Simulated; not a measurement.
**MgSiN2 (Pna2₁, No. 33)**

Level of theory: PBEsol (plane waves, PAW).

Run with plane-wave cutoff 520 eV, 6×6×8 k mesh (along the axes of the cell as run), Fermi–Dirac smearing 0.01 eV, scalar-relativistic PAW data made under PBE.

Cell: measured lattice: a = 5.271 Å, b = 6.469 Å, c = 4.984 Å, α = β = γ = 90.00°.

For MgSiN2 (Pna2₁, No. 33), the band gap is 4.06 eV (indirect). The smallest direct gap on the k points sampled is 4.50 eV.

Note: cell and atoms aren't relaxed at this level (largest force component 0.15 eV/Å, pressure 0.7 GPa).

Computed values are for the static lattice.
